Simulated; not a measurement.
Results of revPBE (PAW) for tetragonal perovskite BaTiO3 (room-temperature form, which distorts further on cooling).

Run with plane-wave cutoff 520 eV, 8×8×8 k mesh, Fermi–Dirac smearing 0.01 eV, no spin polarisation, scalar-relativistic PAW data made under PBE.

Energies at three volumes about the minimum:

```
V (Å³/atom)  E − E_lowest (meV/atom)
-----------  -----------------------
13.583                          1.07
13.860                          0.00
14.137                          0.80
```

**Question.** Fit a parabola by hand: where is the minimum, and what is the bulk modulus?

**Answer.** Slopes: (0.00 − 1.07)/(13.860 − 13.583) = -3.863 and (0.80 − 0.00)/(14.137 − 13.860) = 2.888 meV/Å³. Curvature E″ = 2 × (2.888 − (-3.863))/(14.137 − 13.583) = 24.372 meV/Å⁶. From the middle of the first interval, the slope vanishes at V0 = 13.7215 − (-3.863)/24.372 = 13.880 Å³/atom. B = V0 E″ = 13.880 × 24.372 meV/Å³ × 0.1602 GPa per meV/Å³ = 54.2 GPa. The full Birch–Murnaghan fit to all volumes gives V0 = 13.862 Å³/atom and B0 = 52.6 GPa.

Shape and atoms are relaxed at each volume.

Note: the relaxation could not lower the start's symmetry, so the cell can be a saddle point above a distorted one; the bulk modulus comes from volumes at which shape and atoms were relaxed.
